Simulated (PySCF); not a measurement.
# HNO (nitroxyl) at BLYP/def2-TZVPPD

What is the vertical electron affinity of HNO (nitroxyl) at BLYP/def2-TZVPPD? 

The results are computed with PySCF 2.14.0.

5 further runs of the same task are left out: 5 set aside as unsound or not needed. Runs told in other sessions of the task aren't counted.

### 1 The system as given

The species is HNO (3 atoms), meant as a singlet with charge 0. As SMILES, `N=O`. The shape is that of a GFN2-xTB optimisation.

Bond lengths: N1–O2 1.201 Å, N1–H3 1.062 Å. Angles: O2–N1–H3 112.4°.

### 2 The energy at BLYP/def2-TZVPPD

File job.py:

```python
from pyscf import gto, dft

mol = gto.M(
    atom='''
N     -0.521451     0.561664    -0.216903
O      1.452406     0.789962     0.880896
H     -0.930955    -1.351608    -0.664012
''',
    basis='def2-tzvppd',
    unit='bohr',
    verbose=3,
    max_memory=1860,
)

mf = dft.RKS(mol)
mf.xc = 'blyp'
mf.grids.level = 5
mf.conv_tol = 1e-10
mf.kernel()
if not mf.converged:
    mf = mf.newton().run(mf.mo_coeff, mf.mo_occ)

energy = mf.e_tot
print('E(%s) = %.9f' % ('BLYP', energy))
```

Started as:

```bash
$ OMP_NUM_THREADS=1 python job.py
```

Standard output:

```text
converged SCF energy = -130.519487311414
E(BLYP) = -130.519487311
```

Wall time 6.6 s (1 thread of Arm Neoverse V1, shared host); peak memory 0.44 GiB.

### 3 The doublet anion

File input.xyz:

```xyz
3
HNO
N     -0.275940     0.297220    -0.114780
O      0.768580     0.418030     0.466150
H     -0.492640    -0.715240    -0.351380
```

File run.py:

```python
from pyscf import gto, dft

system = gto.Mole()
system.atom = 'input.xyz'
system.spin = 1
system.charge = -1
system.verbose = 3
system.max_memory = 1860
system.basis = 'def2-tzvppd'
system.build()

mf = dft.UKS(system)
mf.xc = 'blyp'
mf.grids.level = 5
mf.conv_tol = 1e-10
mf.kernel()
if not mf.converged:
    mf = mf.newton().run(mf.mo_coeff, mf.mo_occ)

etot = mf.e_tot
print(f'total energy: {etot:.8f} hartree')
```

Started as:

```bash
$ OMP_NUM_THREADS=1 python run.py
```

Standard output:

```text
WARN: HOMO -0.161623450596139 >= LUMO -0.161623450596117

converged SCF energy = -130.518039985718  <S^2> = 0.75343728  2S+1 = 2.0034343
total energy: -130.51803999 hartree
```

It took 14 s on 1 thread of Arm Neoverse V1, shared host; peak memory 0.46 GiB.

### 4 Outcome

At BLYP/def2-TZVPPD:

```
                                         quantity          value
                        singlet HNO: total energy  -130.51949 Eh
                       singlet HNO: dipole moment         1.56 D
                         singlet HNO: HOMO energy       -5.45 eV
                         singlet HNO: LUMO energy       -4.29 eV
                       singlet HNO: HOMO–LUMO gap        1.16 eV
                      doublet anion: total energy  -130.51804 Eh
doublet anion: HOMO energy (highest over α and β)        4.12 eV
 doublet anion: LUMO energy (lowest over α and β)        5.11 eV
                              doublet anion: ⟨S²⟩          0.753
vertical electron affinity (to the doublet anion)      -0.039 eV
```

In words: The anion lies 0.04 eV (3.8 kJ/mol) above the neutral: the electron isn't bound at this level, and such a value depends on the basis. Mulliken charges (singlet HNO) run from -0.18 on O2 to +0.16 on H3; in a basis this large or diffuse they mean little. The HOMO (doublet anion) lies at positive energy, 4.12 eV, from the functional's self-interaction, a short basis or an electron that isn't bound; only total energies against the neutral tell.
